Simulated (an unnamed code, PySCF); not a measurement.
System: sum formula BHF$_{2}$, charge 0, multiplicity 1. 
Geometry from a B3LYP-D3(BJ)/def2-TZVP (unnamed code) optimisation:
SMILES: FBF
```xyz
4

B     -0.0358     0.4575    -0.0086
F      1.1436    -0.1299     0.0131
F     -1.1094    -0.3065    -0.0048
H     -0.1284     1.6405    -0.0310
```
Charge 0, spin multiplicity 1.


Quantity: enthalpy of formation at 298 K (from the atomisation energy, B3LYP-D3(BJ)/def2-TZVP harmonic zero-point and thermal terms from the unnamed code, and the atoms' enthalpies of formation in the G2/97 table, which holds older values for B and Si; no spin-orbit terms, and no core term in the frozen-core levels), in kcal/mol. Valence correlation only, unless marked. Open shells are spin-unrestricted. No spin-orbit coupling. No relativistic terms. The coupled-cluster limit lacks core correlation, which all-electron functionals hold. Basis-set limits of correlation are two-point, X^-3; Hartree-Fock from the larger set.

```tsv
level	program	enthalpy of formation at 298 K (kcal/mol)
HF-D3(BJ)/def2-TZVPD	PySCF + dftd3	-91.5
revPBE-D4/def2-TZVPD	unnamed code + dftd4	-169.2
```

Problem. Estimate the value at CCSD(T)/CBS(aug-cc-pVTZ,aug-cc-pVQZ) as computed with the unnamed code.

Solution. -175.2 kcal/mol, so revPBE-D4/def2-TZVPD differs from it by 6.0 kcal/mol.
